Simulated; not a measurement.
Born–Oppenheimer molecular dynamics of C5H9N (15 atoms, charge 0, multiplicity 1). It starts from a relaxed structure.

Level of theory: RKS PBE0-D4/STO-3G.

- ensemble: NVT, Nosé–Hoover chain
- time step: 0.5 fs
- steps asked: 243
- set temperature: 700 K
- thermostat: time constant 100 fs, chain length 3 (defaults)
- seed: 363234

First frame:

```xyz
15
Properties=species:S:1:pos:R:3
C -1.777 -1.455 1.127
C -0.962 -0.969 0.391
N -0.083 -0.386 -0.530
C 0.854 -1.383 -1.143
C 0.652 0.812 0.013
C -0.333 1.897 0.486
H -2.506 -1.890 1.786
H 0.265 -2.224 -1.539
H 1.599 -1.772 -0.424
H 1.385 -0.892 -1.974
H 1.273 1.195 -0.816
H 1.332 0.525 0.841
H -0.980 2.212 -0.342
H -0.964 1.512 1.297
H 0.223 2.768 0.855
```

Question: How far do the bonds stretch over the last three quarters of this one trajectory? (Pairs bonded in most of those frames.)

Answer: 
```csv
bond,mean (Å),spread (Å),shortest,longest
C1–C2,1.203,0.008,1.18,1.22
C1–H7,1.078,0.033,1.03,1.13
C2–N3,1.404,0.028,1.36,1.45
N3–C4,1.504,0.029,1.45,1.56
N3–C5,1.512,0.034,1.46,1.59
C4–H8,1.105,0.034,1.05,1.16
C4–H9,1.108,0.014,1.08,1.13
C4–H10,1.102,0.016,1.06,1.14
C5–C6,1.558,0.053,1.45,1.66
C5–H11,1.114,0.044,1.03,1.19
C5–H12,1.116,0.042,1.02,1.22
C6–H13,1.101,0.022,1.06,1.14
C6–H14,1.100,0.017,1.07,1.13
C6–H15,1.100,0.027,1.05,1.16
```

Mean temperature of the second half: 446 K. The conserved energy stayed within 0.56 meV per atom of its start (net change 0.42 meV per atom), so the integration is sound. The mean temperature of the second half is 36 % below the set value. A run of 0.12 ps of so small a system gives no equilibrium averages. Limits of this set-up: minimal basis.

The run took 11 min on 1 thread of Intel(R) Xeon(R) Platinum 8259CL CPU @ 2.50GHz (Skylake/Cascade Lake), with other jobs on the host, peak memory 0.12 GiB.
